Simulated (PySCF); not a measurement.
Substituent chemical shifts

Parent skeleton `[CH3:1][NH3+:2]`; one hydrogen on atom 1 is replaced by X. Hydrogens on one atom are averaged.

- NMR shieldings at PBE0/pcSseg-1/GIAO
- geometry from GFN2-xTB
- program: PySCF
- no relativistic terms, fast rotation and ring inversion assumed for equivalent nuclei, isolated molecule, single conformer

Referencing at the same level of theory: ¹³C (σ = 186.93 ppm) and ¹H (σ = 31.72 ppm) against TMS; NH3 for ¹⁵N (σ = 267.73 ppm).

Parent (X = H): C1 31.7, N2 46.5, H(C1) 3.66 ppm. Effects are Δδ = δ(X) − δ(H), positive for deshielding.

Q: Order these by the shift of H(C1), most shielded first.
A. X = cPr
B. X = CH3
C. X = ethynyl

A: A (-0.22 ppm), B (+0.15 ppm), C (+1.01 ppm).

Q: Order these by the shift of C1, most shielded first.
A. X = CH3
B. X = ethynyl
C. X = cPr

A: B (+7.4 ppm), A (+13.6 ppm), C (+23.9 ppm).

Experimental scales use liquid or dissolved standards, which lie at an offset from isolated NH3 (liquid NH3: subtract about 20 ppm).

Time and hardware: 4 timed runs behind this (PBE0/pcSseg-1 NMR shielding; inputs of 8 to 15 atoms) took 2.2 to 16 s of wall time each, on one thread of Arm Neoverse V2 or Intel Xeon 6975P-C (where recorded). Some hosts were shared with other jobs, which can slow a run.
